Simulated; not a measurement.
Program: an electronic-structure code.

Input file:

```yaml
crystal:
  periodic: [false, false, false]
  atoms:
    - { symbol: "N", position_ang: [-1.27979, 0.006856, 0.350731] }
    - { symbol: C, position_ang: [0.068325, -0.356049, -0.012029] }
    - { symbol: S, position_ang: [1.16743, -0.467183, 1.482954] }
    - { symbol: C, position_ang: [0.77439, 0.602849, -0.971049] }
    - { symbol: O, position_ang: [0.251215, 1.613271, -1.380965] }
    - { symbol: H, position_ang: [-1.286152, 0.975539, 0.669333] }
    - { symbol: H, position_ang: [-1.865097, -0.018107, -0.484904] }
    - { symbol: H, position_ang: [0.061609, -1.346922, -0.485307] }
    - { symbol: H, position_ang: [0.389172, -1.372156, 2.110678] }
    - { symbol: H, position_ang: [1.801999, 0.310803, -1.276441] }
basis:
  gaussian: { orbitals: "6-31G*" }
hamiltonian:
  xc: b3lyp
  dispersion: d4
neb:
  order_check: false
  images: 5
  f_tol: 0.05
  max_iterations: 8
  optimiser: lbfgs
  climbing: true
  final_atoms:
    - { symbol: H, position_ang: [0.22155316, 0.67109396, -1.92878162] }
    - { symbol: H, position_ang: [0.33422944, -1.20203877, 2.2056232] }
    - { symbol: H, position_ang: [0.23921699, -1.37047773, -0.4171968] }
    - { symbol: H, position_ang: [-1.79995958, -0.22931016, -0.60592564] }
    - { symbol: H, position_ang: [-1.39488009, 0.85184184, 0.5779615] }
    - { symbol: O, position_ang: [1.70362944, 1.35875037, -0.7313576] }
    - { symbol: C, position_ang: [0.76843077, 0.62895436, -0.95783025] }
    - { symbol: S, position_ang: [1.114118, -0.28917506, 1.58899744] }
    - { symbol: C, position_ang: [0.15692144, -0.36783801, 0.02176482] }
    - { symbol: "N", position_ang: [-1.26015857, -0.10289982, 0.24974596] }
  initial_path: idpp
```

Launched with:

```bash
$ dft run input.yaml --threads 1 --pin off --max-ram 2048MiB --backend cpu --events-out ev --progress --plain --runs-dir out
```

Task: What does the program answer?

Result: The input was rejected before any iteration.

```
Error: 10 input errors — fix all and re-run
  1. invalid value for `neb.final_atoms`: atom 0 is H but atom 0 of crystal.atoms is N — the final endpoint must list the same atoms in the same order
  2. invalid value for `neb.final_atoms`: atom 1 is H but atom 1 of crystal.atoms is C — the final endpoint must list the same atoms in the same order
  3. invalid value for `neb.final_atoms`: atom 2 is H but atom 2 of crystal.atoms is S — the final endpoint must list the same atoms in the same order
  4. invalid value for `neb.final_atoms`: atom 3 is H but atom 3 of crystal.atoms is C — the final endpoint must list the same atoms in the same order
  5. invalid value for `neb.final_atoms`: atom 4 is H but atom 4 of crystal.atoms is O — the final endpoint must list the same atoms in the same order
  6. invalid value for `neb.final_atoms`: atom 5 is O but atom 5 of crystal.atoms is H — the final endpoint must list the same atoms in the same order
  7. invalid value for `neb.final_atoms`: atom 6 is C but atom 6 of crystal.atoms is H — the final endpoint must list the same atoms in the same order
  8. invalid value for `neb.final_atoms`: atom 7 is S but atom 7 of crystal.atoms is H — the final endpoint must list the same atoms in the same order
  9. invalid value for `neb.final_atoms`: atom 8 is C but atom 8 of crystal.atoms is H — the final endpoint must list the same atoms in the same order
 10. invalid value for `neb.final_atoms`: atom 9 is N but atom 9 of crystal.atoms is H — the final endpoint must list the same atoms in the same order
```

Timing: the B3LYP-D4/6-31G* path search behind this (10 atoms in its input) lasted 0.03 s of wall time on one thread of Arm Neoverse V1. The host was shared, and the program was a development build.
